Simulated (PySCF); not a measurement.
An unknown is described by computed data only.

Formula: C4H11P.

* 1H NMR: chemical shifts (computed TMS as zero) by class: 1.22 (9 H), -0.37 (2 H) ppm [GIAO B97-2/pcSseg-2]
* Dipole: 3.22 D [B97-2/pcSseg-2]
* Rotational structure: rotational constants A, B, C: 3.679, 3.584, 3.325 GHz [PBE0-D3(BJ)/def2-TZVP]
* 13C NMR: chemical shifts (computed TMS as zero) by class: 20.5 (3 C), -9.5 (1 C) ppm [GIAO B97-2/pcSseg-2]
* NMR, other nuclei: isotropic shieldings of nuclei other than C and H, by class: 332 (1 P) ppm [GIAO B97-2/pcSseg-2]

Gas-phase values; electronic properties from PySCF, density fitting. Levels stand in brackets. Isolated species at its PBE0-D3(BJ)/def2-TZVP geometry, gas phase. Each NMR value is the plain mean over a class of atoms that symmetry, rotation or inversion makes alike.

Question: Propose a structure and show how it fits.

Answer: Numbering: `[CH2:1]=[P:2]([CH3:3])([CH3:4])[CH3:5]`. 4 carbons fall into 2 classes; from least to most shielded: sp3 carbon bound to phosphorus [C3/C4/C5] (20.5 ppm, 3 C, up to 10.4 ppm apart in this geometry), carbon bonded to P and 2 H [C1] (-9.5 ppm). Hydrogen classes from least to most shielded: 9 H on 3 like atoms (sp3 carbon bound to phosphorus), C3/C4/C5 (1.22 ppm, a mean of values up to 0.7 ppm apart in this geometry), 2 H on a carbon bonded to P and 2 H, C1 (-0.37 ppm). The other shieldings belong to: 332 ppm, phosphorus bonded to 4 C [P2]. The optimised geometry has point group Cs and is an asymmetric top. Structure: `C=P(C)(C)C`. Computed isomers that give other values at the same levels: `CCPCC` (13C chemical shifts (computed TMS as zero) by class: 22.4 (2 C), 14.4 (2 C) ppm). The assignments are read from this structure; whether some other isomer fits the data as well wasn't checked.

Wall time of the runs with 16 atoms in the input: B97-2/pcSseg-2 NMR shielding (2 runs), 47 to 69 s each on 1 to 2 threads; PBE0-D3(BJ)/def2-TZVP geometry optimisation, 5.1 min on 2 threads. They ran on Arm Neoverse V1 or Intel Xeon at 2.7 GHz. This isn't a like-for-like benchmark. The hosts were shared with other jobs.
